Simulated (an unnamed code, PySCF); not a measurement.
Atom: F (charge 0, doublet).

Quantity: electron affinity (to the singlet state of charge -1; a negative value means that the extra electron is unbound and the number depends on the basis; each state is the SCF solution reached for its spin), in eV. Correlated levels leave the core frozen unless marked. Open shells are spin-unrestricted. Spin-orbit coupling is left out. No relativistic terms. Anions need diffuse functions: aug- sets have them; def2-D sets add few. CBS(X,Y): correlation extrapolated as X^-3; Hartree-Fock from the larger set. [CCSD(T)-MP2]/basis is that difference in the basis named.

Measured: 3.40 eV (pymatgen's periodic table); it holds spin-orbit and relativistic effects, which these rows lack, and core correlation, which the frozen-core levels lack.

```tsv
level	program	electron affinity (eV)	error against measurement
HF/aug-cc-pVDZ	unnamed code	1.28	-2.12
HF/def2-SVPD	unnamed code	1.38	-2.02
HF/def2-TZVPPD	unnamed code	1.19	-2.21
PBE/def2-TZVPD	unnamed code	3.67	0.27
B3LYP/def2-TZVPD	unnamed code	3.53	0.13
M06-2X/def2-TZVPD	PySCF	3.28	-0.12
MP2/aug-cc-pVDZ	unnamed code	3.54	0.14
MP2/aug-cc-pVTZ	unnamed code	3.64	0.24
MP2/def2-TZVPPD	unnamed code	3.58	0.18
RI-MP2/aug-cc-pVTZ	unnamed code	3.64	0.24
RI-MP2/def2-QZVPPD	unnamed code	3.65	0.25
RI-MP2/CBS(def2-TZVPPD,def2-QZVPPD)	unnamed code	3.72	0.32
SCS-MP2/aug-cc-pVDZ	unnamed code	3.36	-0.04
SCS-MP2/aug-cc-pVQZ	unnamed code	3.54	0.14
CCSD/aug-cc-pVDZ	unnamed code	3.13	-0.27
CCSD/aug-cc-pVTZ	unnamed code	3.15	-0.25
CCSD/aug-cc-pVQZ	unnamed code	3.21	-0.19
CCSD/def2-QZVPPD	unnamed code	3.16	-0.24
CCSD(T)/def2-QZVPPD	unnamed code	3.33	-0.07
RI-MP2/CBS(aug-cc-pVTZ,aug-cc-pVQZ)+[CCSD(T)-MP2]/aug-cc-pVDZ	unnamed code	3.46	0.06
CCSD(T)/CBS(aug-cc-pVTZ,aug-cc-pVQZ)	unnamed code	3.44	0.04
```

The unnamed code is a quantum-chemistry and plane-wave program.
